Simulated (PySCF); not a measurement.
HOMO–LUMO gap of the Kohn–Sham levels of organic and small non-metal molecules, at PBE and at B3LYP.

Values in eV, from PySCF. Where two bases are given, the first is that of PBE. B3LYP is a level with its own limits.

```tsv
system	basis	PBE	B3LYP	PBE − B3LYP
hexanethiol singlet	def2-SVP	5.30	7.04	-1.74
methylamine singlet	def2-TZVP	5.63	7.37	-1.73
1,1,1,3,3-pentafluoropropane singlet	def2-TZVP	8.81	10.90	-2.09
bromotrifluoromethane singlet	def2-TZVP	5.70	7.53	-1.83
1,3-cyclohexadiene singlet	def2-TZVP	3.43	4.96	-1.53
tetralin singlet	def2-SVP	4.84	6.34	-1.50
MIBK singlet	def2-SVP	4.10	6.38	-2.28
naphthalene singlet	def2-SVP	3.51	4.85	-1.34
C=Cc1ccc(OC)s1 singlet	def2-SVP	3.11	4.49	-1.38
C#CCCO singlet	def2-TZVP	6.05	8.04	-1.99
Clc1ccccc1-c1ccccc1Cl singlet	def2-SVP	4.17	5.66	-1.48
c1ccc(-c2cc3sccc3s2)nc1 singlet	def2-SVP	2.86	4.09	-1.23
CC(C)c1ccccc1C(F)(F)F singlet	def2-SVP	4.79	6.30	-1.50
CC(=O)CC=O singlet	def2-TZVP	3.30	5.45	-2.15
```

Q: What do these rows say about the size and sign of the difference from B3LYP?

A: The mean difference from B3LYP is -1.70 eV (median -1.63) and the mean absolute one 1.70 eV (median 1.63); PBE lies above in 0 and below in 14 of 14 cases. It is closest for c1ccc(-c2cc3sccc3s2)nc1 singlet (-1.23), naphthalene singlet (-1.34), C=Cc1ccc(OC)s1 singlet (-1.38) and furthest off for MIBK singlet (-2.28), CC(=O)CC=O singlet (-2.15), 1,1,1,3,3-pentafluoropropane singlet (-2.09).
